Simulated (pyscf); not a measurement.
This saddle point was located with ωB97X-D3(BJ)/def2-SVP in PySCF.

```xyz
11

C     -2.6432     0.6349     0.0244
Al    -0.7199     0.5344     0.3796
C      0.4164    -0.9438    -0.2194
H     -2.9900    -0.1223    -0.6979
H     -3.2128     0.4828     0.9596
H     -2.9375     1.6295    -0.3528
H     -0.0168     1.7721     1.2258
H      1.1559    -1.2366     0.5451
H      0.9983    -0.6354    -1.1077
H     -0.1589    -1.8401    -0.5047
H      0.5668     2.7942     1.9247
```
Charge 0, spin multiplicity 2.

Surface: doublet, charge 0. Lowest wavenumbers (cm⁻¹): 606i, 18, 21, 114, 123.

Task: What reaction is this the transition state of?

Result: H₃C–AlH–CH₃ + H atom (H•) <-> [H₃C–Al–CH₃]• + hydrogen (H₂), a hydrogen abstraction read from left to right: Al–H broken and H–H formed. At ωB97M-D3(BJ)/def2-TZVP it lies +0.12 eV from the left side and +0.91 eV from the right (electronic energies, each side as separated species at their lowest structures found; that of dimethylalane keeps a soft imaginary mode of 29i cm⁻¹, so it is not a strict minimum). This is the saddle that the search found; another between the same sides may lie lower. The angle at the transferred H is 180°.
